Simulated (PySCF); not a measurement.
PySCF input (BP86/def2-SVP):

```python
from pyscf import gto, dft

mol = gto.M(
    atom='''
    C    -0.04566875   -0.39730660    0.75842068
    N    -0.06068296    0.82151507    0.08928388
    C    -0.09709549   -0.43786549   -0.70192434
    H     0.80979662    1.34633935    0.06235923
    H    -1.03269690   -0.61561274   -1.21833865
    H     0.71084104   -0.74816657    1.44822405
    H     0.79342538   -0.72213289   -1.25620991
    ''',
    basis='def2-svp',
    charge=0,
    spin=1,
    verbose=4,
)

mf = dft.UKS(mol, xc='bp86')
mf.grids.level = 3
mf.conv_tol = 1e-9
mf.max_cycle = 100
mf.max_memory = 1500
mf.kernel()
if not mf.converged:
    mf = mf.newton()
    mf.kernel(mf.make_rdm1())
mo, _, stable, _ = mf.stability(return_status=True)
if not stable:
    mf.kernel(mf.make_rdm1(mo, mf.mo_occ))
    stable = mf.stability(return_status=True)[2]
mf.dip_moment()
```

From the output:

```

cycle= 1 E= -133.126087108713  delta_E= 0.304  |g|= 0.195  |ddm|= 1.94
  alpha nocc = 12  HOMO = -0.0980141916231463  LUMO = 0.0542287793619303
  beta  nocc = 11  HOMO = -0.186213248301299  LUMO = -0.0408207388752224
  HOMO = -0.0980141916231  LUMO = -0.0408207388752  gap/eV = 1.55631
cycle= 2 E= -133.11318429672  delta_E= 0.0129  |g|= 0.263  |ddm|= 0.557
  alpha nocc = 12  HOMO = -0.147107157349854  LUMO = 0.0393496484297682
  beta  nocc = 11  HOMO = -0.241485582558184  LUMO = -0.0842290055131398
  HOMO = -0.14710715735  LUMO = -0.0842290055131  gap/eV = 1.71100
cycle= 3 E= -133.148199657932  delta_E= -0.035  |g|= 0.0472  |ddm|= 0.329
  alpha nocc = 12  HOMO = -0.150318709324603  LUMO = 0.0417581089123154
  beta  nocc = 11  HOMO = -0.23770644462891  LUMO = -0.08589134916601
  HOMO = -0.150318709325  LUMO = -0.085891349166  gap/eV = 1.75316
cycle= 4 E= -133.148732568115  delta_E= -0.000533  |g|= 0.0321  |ddm|= 0.0658
  alpha nocc = 12  HOMO = -0.149681818927021  LUMO = 0.0412360876114555
  beta  nocc = 11  HOMO = -0.239137243162082  LUMO = -0.0833737411521067
  HOMO = -0.149681818927  LUMO = -0.0833737411521  gap/eV = 1.80433
cycle= 5 E= -133.149219998963  delta_E= -0.000487  |g|= 0.00677  |ddm|= 0.0319
  alpha nocc = 12  HOMO = -0.150287046976852  LUMO = 0.0409473885934415
  beta  nocc = 11  HOMO = -0.238961616347133  LUMO = -0.0829594046870099
  HOMO = -0.150287046977  LUMO = -0.082959404687  gap/eV = 1.83208
cycle= 6 E= -133.149241262668  delta_E= -2.13e-05  |g|= 0.001  |ddm|= 0.00692
  alpha nocc = 12  HOMO = -0.150309425868161  LUMO = 0.041113509908532
  beta  nocc = 11  HOMO = -0.238790802934961  LUMO = -0.0827744042079681
  HOMO = -0.150309425868  LUMO = -0.082774404208  gap/eV = 1.83772
cycle= 7 E= -133.149241938136  delta_E= -6.75e-07  |g|= 0.000407  |ddm|= 0.00239
  alpha nocc = 12  HOMO = -0.15026895379071  LUMO = 0.0411057910811388
  beta  nocc = 11  HOMO = -0.238762619567188  LUMO = -0.0826970162337615
  HOMO = -0.150268953791  LUMO = -0.0826970162338  gap/eV = 1.83873
cycle= 8 E= -133.149241927859  delta_E= 1.03e-08  |g|= 0.000241  |ddm|= 0.000687
  alpha nocc = 12  HOMO = -0.150297362573366  LUMO = 0.0411019792661578
  beta  nocc = 11  HOMO = -0.23877043443768  LUMO = -0.0827199001608969
  HOMO = -0.150297362573  LUMO = -0.0827199001609  gap/eV = 1.83888
cycle= 9 E= -133.149241996626  delta_E= -6.88e-08  |g|= 4.52e-05  |ddm|= 0.000308
  alpha nocc = 12  HOMO = -0.150294212998486  LUMO = 0.0411029271021297
  beta  nocc = 11  HOMO = -0.238771875898996  LUMO = -0.0827171765252479
  HOMO = -0.150294212998  LUMO = -0.0827171765252  gap/eV = 1.83886
cycle= 10 E= -133.149241997977  delta_E= -1.35e-09  |g|= 8.72e-06  |ddm|= 7.64e-05
  alpha nocc = 12  HOMO = -0.150294200011885  LUMO = 0.0411028453886022
  beta  nocc = 11  HOMO = -0.23877140433776  LUMO = -0.0827176875696414
  HOMO = -0.150294200012  LUMO = -0.0827176875696  gap/eV = 1.83885
cycle= 11 E= -133.149241998031  delta_E= -5.38e-11  |g|= 2.09e-06  |ddm|= 1.67e-05
  alpha nocc = 12  HOMO = -0.150293534776999  LUMO = 0.0411031267542681
  beta  nocc = 11  HOMO = -0.238770796346957  LUMO = -0.0827170930455088
  HOMO = -0.150293534777  LUMO = -0.0827170930455  gap/eV = 1.83885
Extra cycle  E= -133.149241998032  delta_E= -9.66e-13  |g|= 1.94e-06  |ddm|= 5.5e-06
converged SCF energy = -133.149241998032  <S^2> = 0.75202289  2S+1 = 2.0020219
uhf_internal: lowest eigs of H = [0.32097429 0.36345284 0.42041789]
<class 'pyscf.dft.uks.UKS'> wavefunction is stable in the internal stability analysis
Dipole moment(X, Y, Z, Debye):  1.91460, -0.08181, -0.60094
```

The geometry given is a B3LYP-D3(BJ)/def2-TZVP minimum.
